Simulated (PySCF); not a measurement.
# SiO (SMILES O=[Si]): SCS-MP2/def2-TZVPPD

Aim: the vertical singlet–triplet gap of SiO at SCS-MP2/def2-TZVPPD, from 2 runs. The job is set up through a Python script.

The calculation is run with PySCF 2.14.0.

5 further runs of the same task are left out: 5 set aside as unsound or not needed.

## (1) Starting point

SiO: 2 atoms, total charge 0, spin state singlet. As SMILES, `O=[Si]`. Geometry: relaxed at PBE0-D4/def2-TZVP.

Bond lengths: O1–Si2 1.509 Å.

## (2) The energy at SCS-MP2/def2-TZVPPD

input.py

```python
from pyscf import gto, scf, mp

mol = gto.Mole()
mol.atom = 'O -0.640700 0.231500 -0.324000; Si 0.640700 -0.231500 0.324000'
mol.max_memory = 1860
mol.verbose = 4
mol.basis = 'def2-tzvppd'
mol.build()

mf = scf.RHF(mol)
mf.conv_tol = 1e-10
mf.kernel()
if not mf.converged:
    mf = mf.newton().run(mf.mo_coeff, mf.mo_occ)

pt = mp.MP2(mf, frozen=6).run()
e_tot = mf.e_tot + 1.2 * pt.e_corr_os + pt.e_corr_ss / 3
print('Final energy', e_tot)
```

Launch:

```
$ OMP_NUM_THREADS=1 python input.py
```

The program printed:

```text
PySCF version 2.14.0

[INPUT] num. atoms = 2
[INPUT] num. electrons = 22
[INPUT] charge = 0
[INPUT] spin (= nelec alpha-beta = 2S) = 0
[INPUT] symmetry False subgroup None
[INPUT] Mole.unit = angstrom
[INPUT] Symbol           X                Y                Z      unit          X                Y                Z       unit  Magmom
[INPUT]  1 O     -0.640700000000   0.231500000000  -0.324000000000 AA   -1.210747528009   0.437471597837  -0.612271264359 Bohr   0.0
[INPUT]  2 Si     0.640700000000  -0.231500000000   0.324000000000 AA    1.210747528009  -0.437471597837   0.612271264359 Bohr   0.0

nuclear repulsion = 39.2833323697854
number of shells = 30
number of NR pGTOs = 124
number of NR cGTOs = 88
basis = def2-tzvppd
ecp = {}

******** <class 'pyscf.scf.hf.RHF'> ********
method = RHF
initial guess = minao
damping factor = 0
level_shift factor = 0
DIIS = <class 'pyscf.scf.diis.CDIIS'>
diis_start_cycle = 1
diis_space = 8
diis_damp = 0
SCF conv_tol = 1e-10
SCF conv_tol_grad = None
SCF max_cycles = 50
direct_scf = True
direct_scf_tol = 1e-13
Set gradient conv threshold to 1e-05
Initial guess from minao.
init E= -363.672341413478
  HOMO = -0.335355623659588  LUMO = -0.0162626087559302  gap/eV = 8.68296
cycle= 1 E= -363.69894162471  delta_E= -0.0266  |g|= 0.784  |ddm|= 1.14
  HOMO = -0.308642125834828  LUMO = 0.0140888416707758  gap/eV = 8.78196
cycle= 2 E= -363.680144362802  delta_E= 0.0188  |g|= 0.909  |ddm|= 0.987
  HOMO = -0.439892034014291  LUMO = 0.0209626779781242  gap/eV = 12.54050
cycle= 3 E= -363.841504812627  delta_E= -0.161  |g|= 0.0404  |ddm|= 0.531
  HOMO = -0.436369302640946  LUMO = 0.0320078286065056  gap/eV = 12.74519
cycle= 4 E= -363.842399545999  delta_E= -0.000895  |g|= 0.011  |ddm|= 0.0929
  HOMO = -0.437547478685734  LUMO = 0.0318688707139025  gap/eV = 12.77347
cycle= 5 E= -363.842462175349  delta_E= -6.26e-05  |g|= 0.00239  |ddm|= 0.0213
  HOMO = -0.437551679771568  LUMO = 0.0318745081934719  gap/eV = 12.77374
cycle= 6 E= -363.842465402952  delta_E= -3.23e-06  |g|= 0.000472  |ddm|= 0.00524
  HOMO = -0.437600096590154  LUMO = 0.0318580779990884  gap/eV = 12.77461
cycle= 7 E= -363.842465501443  delta_E= -9.85e-08  |g|= 8.17e-05  |ddm|= 0.000869
  HOMO = -0.437593448570537  LUMO = 0.031866549688205  gap/eV = 12.77466
cycle= 8 E= -363.842465505513  delta_E= -4.07e-09  |g|= 1.91e-05  |ddm|= 0.000162
  HOMO = -0.437590569066394  LUMO = 0.0318689907949926  gap/eV = 12.77465
cycle= 9 E= -363.842465505747  delta_E= -2.34e-10  |g|= 5.26e-06  |ddm|= 3.24e-05
  HOMO = -0.437590296580495  LUMO = 0.0318688840530154  gap/eV = 12.77463
cycle= 10 E= -363.842465505764  delta_E= -1.64e-11  |g|= 1.5e-06  |ddm|= 8.22e-06
  HOMO = -0.437590101080548  LUMO = 0.0318689217730644  gap/eV = 12.77463
Extra cycle  E= -363.842465505767  delta_E= -3.18e-12  |g|= 7.93e-07  |ddm|= 2.46e-06
converged SCF energy = -363.842465505767

******** <class 'pyscf.mp.mp2.RMP2'> ********
nocc = 5, nmo = 82
frozen orbitals 6
E(RMP2) = -364.179573609719  E_corr = -0.337108103952227
E(SCS-RMP2) = -364.17331293242  E_corr = -0.330847426653464
E_corr(same-spin) = -0.0850180362567786
E_corr(oppo-spin) = -0.252090067695448
Final energy -364.1733129324202
```

It took 1.6 s on 1 thread of Arm Neoverse V1, shared host; peak memory 0.18 GiB.

## (3) The triplet, same level

input.xyz

```xyz
2
OSi
O     -0.640700     0.231500    -0.324000
Si     0.640700    -0.231500     0.324000
```

run.py

```python
from pyscf import gto, mp

molecule = gto.Mole()
molecule.atom = 'input.xyz'
molecule.max_memory = 1860
molecule.verbose = 4
molecule.basis = 'def2-tzvppd'
molecule.spin = 2
molecule.build()

mf = molecule.UHF()
mf.conv_tol = 1e-10
mf.kernel()
if not mf.converged:
    mf = mf.newton().run(mf.mo_coeff, mf.mo_occ)

pt = mp.MP2(mf, frozen=6).run()
etot = mf.e_tot + 1.2 * pt.e_corr_os + pt.e_corr_ss / 3
print('E = %.10f Eh' % etot)
```

Launch:

```
$ OMP_NUM_THREADS=1 python run.py
```

The program printed:

```text
PySCF version 2.14.0

[INPUT] num. atoms = 2
[INPUT] num. electrons = 22
[INPUT] charge = 0
[INPUT] spin (= nelec alpha-beta = 2S) = 2
[INPUT] symmetry False subgroup None
[INPUT] Mole.unit = angstrom
[INPUT] Symbol           X                Y                Z      unit          X                Y                Z       unit  Magmom
[INPUT]  1 O     -0.640700000000   0.231500000000  -0.324000000000 AA   -1.210747528009   0.437471597837  -0.612271264359 Bohr   0.0
[INPUT]  2 Si     0.640700000000  -0.231500000000   0.324000000000 AA    1.210747528009  -0.437471597837   0.612271264359 Bohr   0.0

nuclear repulsion = 39.2833323697854
number of shells = 30
number of NR pGTOs = 124
number of NR cGTOs = 88
basis = def2-tzvppd
ecp = {}

******** <class 'pyscf.scf.uhf.UHF'> ********
method = UHF
initial guess = minao
damping factor = 0
level_shift factor = 0
DIIS = <class 'pyscf.scf.diis.CDIIS'>
diis_start_cycle = 1
diis_space = 8
diis_damp = 0
SCF conv_tol = 1e-10
SCF conv_tol_grad = None
SCF max_cycles = 50
direct_scf = True
direct_scf_tol = 1e-13
number electrons alpha = 12  beta = 10
Set gradient conv threshold to 1e-05
init E= -363.672341413478

[... the frontier-level lines of each cycle are left out ...]


[... 74 lines left out ...]
converged SCF energy = -363.714119794895  <S^2> = 2.0275271  2S+1 = 3.0182956
[... 1 line left out ...]
******** <class 'pyscf.mp.ump2.UMP2'> ********
nocc = (np.int64(6), np.int64(4)), nmo = (82, 82)
frozen orbitals 6
E(UMP2) = -364.02334288404  E_corr = -0.309223089144656
E(SCS-UMP2) = -364.01229352164  E_corr = -0.298173726745282
E_corr(same-spin) = -0.0841084387249679
E_corr(oppo-spin) = -0.225114650419688
E = -364.0122935216 Eh
```

Wall time 3.3 s (1 thread of Arm Neoverse V1, shared host); peak memory 0.19 GiB.

## (4) Outcome

Level: SCS-MP2/def2-TZVPPD, 6 core orbitals frozen.

| quantity | value |
| --- | --- |
| singlet: total energy | -364.17331 Eh |
| singlet: dipole moment (Hartree–Fock density) | 3.72 D |
| singlet: HOMO energy (Hartree–Fock orbitals) | -11.91 eV |
| singlet: LUMO energy (Hartree–Fock orbitals) | 0.87 eV |
| singlet: HOMO–LUMO gap (Hartree–Fock orbitals) | 12.77 eV |
| singlet: correlation energy (6 core orbitals frozen) | -330.8 mEh |
| triplet: total energy | -364.01229 Eh |
| triplet: dipole moment (Hartree–Fock density) | 3.52 D |
| triplet: HOMO energy (Hartree–Fock orbitals) (highest over α and β) | -8.03 eV |
| triplet: LUMO energy (Hartree–Fock orbitals) (lowest over α and β) | -1.99 eV |
| triplet: correlation energy (6 core orbitals frozen) | -298.2 mEh |
| triplet: ⟨S²⟩ of the reference determinant | 2.028 |
| vertical energy of the triplet above the singlet | 4.382 eV |

At this shape the triplet lies 4.38 eV (423 kJ/mol) above the singlet.
